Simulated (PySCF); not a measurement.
Gas-phase reaction: C4H6 (butadiene) + 4 H2O + CH3COOH = 6 CH2OH

Energies from PySCF, thermal terms from the rigid-rotor harmonic-oscillator model, ideal gas at 1 bar. 'Table' is the NASA 1993 thermochemical table (part measured, part estimated). † marks an energy on the PBE0/def2-TZVP geometry and frequencies; other levels use their own. CCSD(T) freezes the core. 6-31G* has spherical d functions here. Open shells (unrestricted): CH2OH (multiplicity 2); the rest are closed-shell singlets. B3LYP is the form with VWN-RPA correlation. For this reaction the table lies outside the span of B3LYP, CCSD(T), M06-2X, MP2, PBE0, r2SCAN, ωB97M-V, ωB97X-V in their largest bases here; which side is off was not settled. CCSD(T) isn't extrapolated to the basis-set limit. The table's entry may be an old estimate for CH2OH (not checked at source).

```csv
level,"ΔH°(298 K), kJ"
table,1236.2
B3LYP/6-31G*,1017.2
CCSD(T)/def2-SVP†,…
PBE0/def2-TZVP,1065.8
r2SCAN/def2-TZVP†,…
ωB97M-V/def2-TZVP†,…
```

Question: Fill in the missing entries.

Answer: 
- CCSD(T)/def2-SVP†, ΔH°(298 K), kJ: 1118.9
- r2SCAN/def2-TZVP†, ΔH°(298 K), kJ: 1038.3
- ωB97M-V/def2-TZVP†, ΔH°(298 K), kJ: 1129.2
